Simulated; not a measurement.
Born–Oppenheimer molecular dynamics of CLiO (3 atoms, charge 1, multiplicity 1). It starts from a relaxed structure.

The calculation used RKS PBE/def2-SVP.

```yaml
ensemble: NVT, Langevin thermostat
time_step: 1 fs
steps_asked: 400
set_temperature: 700 K
friction: 0.01 /fs
seed: 987272
```

Frames 2 fs apart, positions in Å, forces in eV/Å.

Velocities at 330.0 fs (Å/ps):

```
Li 5.64 -12.38 1.21
C 4.82 -12.50 4.40
O -5.98 6.25 3.10
```

```xyz
3
Properties=species:S:1:pos:R:3:forces:R:3 time_fs=330.0 energy_less_start_eV=0.248 T=673
Li -1.528 -0.162 0.389 0.31 -0.07 -0.14
C 0.733 -0.678 0.187 -7.54 1.75 -1.27
O 1.762 -0.917 0.422 7.23 -1.68 1.41
3
Properties=species:S:1:pos:R:3:forces:R:3 time_fs=332.0 energy_less_start_eV=0.273 T=509
Li -1.514 -0.183 0.392 0.29 -0.08 -0.14
C 0.732 -0.699 0.195 -8.20 1.70 -1.42
O 1.763 -0.908 0.431 7.90 -1.63 1.56
3
Properties=species:S:1:pos:R:3:forces:R:3 time_fs=334.0 energy_less_start_eV=0.064 T=925
Li -1.499 -0.199 0.396 0.21 -0.07 -0.13
C 0.706 -0.712 0.198 -1.70 0.37 0.03
O 1.783 -0.903 0.441 1.49 -0.31 0.10
3
Properties=species:S:1:pos:R:3:forces:R:3 time_fs=336.0 energy_less_start_eV=0.150 T=717
Li -1.482 -0.209 0.405 0.09 -0.05 -0.12
C 0.674 -0.722 0.198 4.24 -0.57 1.33
O 1.806 -0.898 0.454 -4.34 0.62 -1.20
3
Properties=species:S:1:pos:R:3:forces:R:3 time_fs=338.0 energy_less_start_eV=0.316 T=302
Li -1.461 -0.216 0.413 -0.01 -0.04 -0.12
C 0.656 -0.734 0.202 6.69 -0.80 1.84
O 1.818 -0.892 0.463 -6.69 0.84 -1.72
3
Properties=species:S:1:pos:R:3:forces:R:3 time_fs=340.0 energy_less_start_eV=0.226 T=552
Li -1.437 -0.227 0.424 -0.05 -0.03 -0.11
C 0.661 -0.746 0.212 5.69 -0.59 1.56
O 1.813 -0.890 0.463 -5.64 0.62 -1.45
3
Properties=species:S:1:pos:R:3:forces:R:3 time_fs=342.0 energy_less_start_eV=0.062 T=874
Li -1.412 -0.237 0.440 -0.04 -0.05 -0.12
C 0.683 -0.762 0.226 1.62 -0.03 0.69
O 1.797 -0.885 0.461 -1.58 0.07 -0.57
3
Properties=species:S:1:pos:R:3:forces:R:3 time_fs=344.0 energy_less_start_eV=0.125 T=674
Li -1.387 -0.245 0.457 -0.02 -0.06 -0.12
C 0.708 -0.777 0.243 -4.62 0.64 -0.57
O 1.779 -0.883 0.461 4.63 -0.58 0.70
3
Properties=species:S:1:pos:R:3:forces:R:3 time_fs=346.0 energy_less_start_eV=0.267 T=305
Li -1.364 -0.250 0.474 -0.04 -0.06 -0.12
C 0.719 -0.788 0.258 -8.24 0.94 -1.22
O 1.772 -0.882 0.461 8.28 -0.88 1.35
3
Properties=species:S:1:pos:R:3:forces:R:3 time_fs=348.0 energy_less_start_eV=0.143 T=638
Li -1.335 -0.258 0.491 -0.17 -0.03 -0.11
C 0.707 -0.795 0.265 -4.88 0.60 -0.58
O 1.780 -0.882 0.465 5.05 -0.56 0.70
3
Properties=species:S:1:pos:R:3:forces:R:3 time_fs=350.0 energy_less_start_eV=0.079 T=888
Li -1.305 -0.261 0.502 -0.40 0.02 -0.08
C 0.679 -0.797 0.271 1.69 0.03 0.54
O 1.800 -0.884 0.470 -1.29 -0.05 -0.46
3
Properties=species:S:1:pos:R:3:forces:R:3 time_fs=352.0 energy_less_start_eV=0.245 T=641
Li -1.276 -0.263 0.517 -0.65 0.09 -0.05
C 0.653 -0.805 0.283 6.00 -0.34 1.14
O 1.817 -0.891 0.475 -5.35 0.25 -1.09
```

Of the whole run (400 fs, mean temperature of the second half 824 K): The mean temperature of the second half is 18 % above the set value. A run of 0.4 ps of so small a system gives no equilibrium averages. Limits of this set-up: the dipole of an ion depends on the origin.

Run time: 9.2 min on 1 CPU thread of a shared host.
